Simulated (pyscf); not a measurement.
PySCF, gas phase, ωB97X-D3(BJ)/def2-SVP geometries.

Problem. PBE/def2-TZVP puts the barrier of trichlorosilane (Cl–SiH(Cl)–Cl) + hydrogen (H₂) -> dichlorosilane (Cl–SiH₂–Cl) + hydrogen chloride (HCl) (four-centre exchange; singlet surface; Cl–Si, H–H broken, H–Si, Cl–H formed) at 52.4 kcal/mol and the reaction energy at +18.3 kcal/mol, from the separated reactants. What do B3LYP-D3(BJ)/def2-TZVP, PBE0-D3(BJ)/def2-TZVP, ωB97M-D3(BJ)/def2-TZVP give on the same structures?

Solution. B3LYP-D3(BJ): ΔE‡ = 58.8 kcal/mol, ΔE = +18.8 kcal/mol; PBE0-D3(BJ): ΔE‡ = 55.5 kcal/mol, ΔE = +18.8 kcal/mol; ωB97M-D3(BJ): ΔE‡ = 60.3 kcal/mol, ΔE = +18.5 kcal/mol. PBE's barrier lies under all of them, by 3.1 to 7.9 kcal/mol. Its reaction energy lies within about 0.5 kcal/mol of all of them. Low barriers are usual for a GGA, whose delocalisation error favours stretched bonds. One saddle was located; it need not be the lowest between these sides.
